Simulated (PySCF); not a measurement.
Rock-salt LiF: correlation energy from several methods in one and the same small orbital space (PySCF; 2 atoms at the zone centre, 8 electrons in 58 orbitals, empty ones MP2 natural orbitals of a TZ basis, lattice constant set to 4.0262 Å). It tests the methods against each other and lies far from the crystal's limit.

| method | E_corr (eV per atom) | share of CCSDT(Q) (%) | difference (meV) |
|---|---|---|---|
| MP2 | -3.1830 | 92.7 | 251 |
| CCSD | -3.3737 | 98.2 | 61 |
| CCSD(T) | -3.4282 | 99.8 | 6 |
| CCSDT | -3.4318 | 99.9 | 3 |
| CCSDT(Q) | -3.4344 | 100.0 | 0 |

MP2, (T) and (Q) use filled levels shifted down by the Madelung term, which in so small a cell is a large part of the gap, so the MP2 and CCSD(T) rows hang on it. Without the shift CCSD(T) gives -3.4441 eV per atom, below CCSDT(Q), so its small difference in the table is partly owed to the shift. CCSDT(Q) hardly moves (-3.4345 eV per atom).

CCSDT(Q) is the highest level reached here, not an exact value.
